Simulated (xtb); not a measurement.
# One shape, several levels: doublet [C4H8S2]+

We compute a comparison of 3 runs (GFN2-xTB, GFN0-xTB, GFN1-xTB) of doublet [C4H8S2]+. 

Program for the calculation: xtb 6.7.1.

10 further runs of the same task are left out: 10 set aside as unsound or not needed.

### 1 The system as given

[C4H8S2]+ has 14 atoms, charge +1, and is taken as a doublet. SMILES of the parent species: `C=CSSCC`. The shape is that of a GFN2-xTB optimisation. This is one conformer, not always the lowest. That shape belongs to the parent species and isn't relaxed for this state.

Bond lengths: C1–C2 1.320 Å, C2–S3 1.770 Å, S3–S4 2.034 Å, S4–C5 1.836 Å, C5–C6 1.514 Å, C1–H7 1.076 Å, C1–H8 1.076 Å, C2–H9 1.079 Å, C5–H10 1.089 Å, C5–H11 1.090 Å, C6–H12 1.089 Å, C6–H13 1.088 Å, C6–H14 1.088 Å. Some angles: C1–C2–S3 123.0°, C2–S3–S4 101.8°, S3–S4–C5 102.2°, S4–C5–C6 111.9°, C1–C2–H9 123.6°, S3–C2–H9 113.4°, C2–C1–H7 121.7°, C2–C1–H8 121.1°, S4–C5–H10 104.0°, S4–C5–H11 107.6°.

### 2 Energy and gradient at GFN2-xTB (run 1)

Contents of coord:

```
$coord
     -0.261084561378     -5.999143452498      0.989687365989  c
      0.635420409405     -4.003554870371     -0.208172229889  c
     -1.319161115818     -1.789041516706     -1.777041755814  s
      1.224844884937      0.880725757643     -2.858116277190  s
      1.180304040180      3.067403445493     -0.164103816663  c
     -1.320748485762      4.437946214639      0.056521708388  c
     -2.256049533884     -6.380320109096      1.087934227208  h
      0.983961495831     -7.324011541212      1.900195207356  h
      2.623355600728     -3.570958765922     -0.348635572732  h
      2.728991291095      4.366760231524     -0.550496117365  h
      1.610008863659      1.978240896303      1.530734852731  h
     -2.848459776693      3.095560364749      0.367740703852  h
     -1.714510718350      5.489843364650     -1.664754229489  h
     -1.266891291210      5.750549980804      1.638505933618  h
$end
```

Command:

```
$ xtb coord --gfn2 --chrg 1 --uhf 1 --grad | tee out.txt
```

Log:

```text
* xtb version 6.7.1
[...]
          :  # basis functions                  44          :
[...]
          :  # electrons                        35          :
[...]
          :  Hamiltonian                  GFN2-xTB          :
[...]
          :  net charge                          1          :
          :  unpaired electrons                  1          :
[...]
   *** convergence criteria satisfied after 16 iterations ***
[...]
         ::                     SUMMARY                     ::
         :::::::::::::::::::::::::::::::::::::::::::::::::::::
         :: total energy             -18.636186025712 Eh    ::
         :: gradient norm              0.022058500251 Eh/a0 ::
         :: HOMO-LUMO gap              3.665461095876 eV    ::
         ::.................................................::
         :: SCC energy               -18.867297357928 Eh    ::
         :: -> isotropic ES            0.086810493971 Eh    ::
         :: -> anisotropic ES         -0.005020846789 Eh    ::
         :: -> anisotropic XC          0.014623923763 Eh    ::
         :: -> dispersion             -0.009262558359 Eh    ::
         :: repulsion energy           0.231111332216 Eh    ::
         :: add. restraining           0.000000000000 Eh    ::
         :: total charge               1.000000000000 e     ::
         :::::::::::::::::::::::::::::::::::::::::::::::::::::
[...]
        18        1.3469           -0.5766303             -15.6909 (HOMO)
        19                         -0.4419271             -12.0254 (LUMO)
[...]
          | TOTAL ENERGY              -18.636186025712 Eh   |
          | GRADIENT NORM               0.022058500251 Eh/α |
          | HOMO-LUMO GAP               3.665461095876 eV   |
           -------------------------------------------------
[...]
```

Standard error:

```text
normal termination of xtb
```

Run time: 0.075 s. Hardware: 1 thread of Intel Xeon Platinum 8259CL at 2.50GHz (Skylake/Cascade Lake), shared host.

### 3 Energy and forces at GFN0-xTB (run 2)

Contents of start.xyz:

```xyz
14
start
C     -0.13816    -3.17461     0.52372
C      0.33625    -2.11859    -0.11016
S     -0.69807    -0.94672    -0.94037
S      0.64816     0.46606    -1.51245
C      0.62459     1.62320    -0.08684
C     -0.69891     2.34846     0.02991
H     -1.19385    -3.37632     0.57571
H      0.52069    -3.87570     1.00554
H      1.38822    -1.88967    -0.18449
H      1.44412     2.31079    -0.29131
H      0.85198     1.04684     0.81003
H     -1.50734     1.63810     0.19460
H     -0.90728     2.90510    -0.88095
H     -0.67041     3.04306     0.86706
```

Command:

```
$ xtb start.xyz --gfn 0 --json --grad --chrg 1 -u 1 > xtb.out
```

Log:

```text
* xtb version 6.7.1
[...]
          :  # basis functions                  52          :
[...]
          :  # electrons                        35          :
[...]
 Zeroth order Hamiltonian       ...        0 min,  0.001 sec ( 11.016%)
[...]
         ::                     SUMMARY                     ::
         :::::::::::::::::::::::::::::::::::::::::::::::::::::
         :: total energy             -17.665146155485 Eh    ::
         :: gradient norm              0.040956372019 Eh/a0 ::
         :: HOMO-LUMO gap              3.809072653219 eV    ::
         ::.................................................::
         :: H0 energy                -19.232301928968 Eh    ::
         :: repulsion energy           0.244598045225 Eh    ::
         :: electrostat energy         1.326587732437 Eh    ::
         :: -> Gsolv                   0.000000000000 Eh    ::
         ::    -> Gsasa                0.000000000000 Eh    ::
         ::    -> Gshift               0.000000000000 Eh    ::
         :: dispersion energy         -0.004030004178 Eh    ::
         :: short-range corr.          0.000000000000 Eh    ::
         :: add. restraining           0.000000000000 Eh    ::
         :: total charge               1.000000000000 e     ::
         :::::::::::::::::::::::::::::::::::::::::::::::::::::
[...]
        18        1.0777           -0.3952345             -10.7549 (HOMO)
        19                         -0.2552537              -6.9458 (LUMO)
[...]
          | TOTAL ENERGY              -17.665146155485 Eh   |
          | GRADIENT NORM               0.040956372019 Eh/α |
          | HOMO-LUMO GAP               3.809072653219 eV   |
           -------------------------------------------------
[...]
```

Standard error:

```text
normal termination of xtb
```

Run time: 0.047 s. Hardware: 1 thread of Intel Xeon Platinum 8259CL at 2.50GHz (Skylake/Cascade Lake), shared host.

### 4 Energy and forces at GFN1-xTB (run 3)

start.xyz is that of step 3.

Command:

```
$ xtb start.xyz --gfn 1 -c 1 -u 1 --grad > start.out
```

Log:

```text
* xtb version 6.7.1
[...]
          :  # basis functions                  52          :
[...]
          :  # electrons                        35          :
[...]
          :  Hamiltonian                  GFN1-xTB          :
[...]
          :  net charge                          1          :
          :  unpaired electrons                  1          :
[...]
   *** convergence criteria satisfied after 17 iterations ***
[...]
         ::                     SUMMARY                     ::
         :::::::::::::::::::::::::::::::::::::::::::::::::::::
         :: total energy             -19.619024332987 Eh    ::
         :: gradient norm              0.044467762088 Eh/a0 ::
         :: HOMO-LUMO gap              4.047361617653 eV    ::
         ::.................................................::
         :: SCC energy               -19.839424166079 Eh    ::
         :: -> electrostatic           0.103241974805 Eh    ::
         :: repulsion energy           0.226413724836 Eh    ::
         :: dispersion energy         -0.006013891744 Eh    ::
         :: halogen bond corr.         0.000000000000 Eh    ::
         :: add. restraining           0.000000000000 Eh    ::
         :: total charge               1.000000000000 e     ::
         :::::::::::::::::::::::::::::::::::::::::::::::::::::
[...]
        18        1.2687           -0.6292351             -17.1224 (HOMO)
        19                         -0.4804973             -13.0750 (LUMO)
[...]
          | TOTAL ENERGY              -19.619024332987 Eh   |
          | GRADIENT NORM               0.044467762088 Eh/α |
          | HOMO-LUMO GAP               4.047361617653 eV   |
           -------------------------------------------------
[...]
```

Standard error:

```text
normal termination of xtb
```

It took 0.058 s on 1 thread of Intel Xeon Platinum 8259CL at 2.50GHz (Skylake/Cascade Lake), shared host.

### 5 The series

```
run     level  energy (Eh)  HOMO energy (eV)  LUMO energy (eV)  dispersion energy (kJ/mol)  wall time
  1  GFN2-xTB   -18.636186            -15.69            -12.03                      -24.32    0.075 s
  2  GFN0-xTB   -17.665146            -10.75             -6.95                      -10.58    0.047 s
  3  GFN1-xTB   -19.619024            -17.12            -13.07                      -15.79    0.058 s
```

### 6 What came out

```
                          quantity          value
               run 3: total energy   -19.61902 Eh
run 3: HOMO energy (partly filled)      -17.12 eV
                run 3: LUMO energy      -13.07 eV
          run 3: dispersion energy  -15.79 kJ/mol
   run 3: largest force on an atom     1.750 eV/Å
```

In words: Force-field and semi-empirical energies have zeros of their own, so their totals don't compare. All runs together took 0.18 s, the longest 0.075 s.
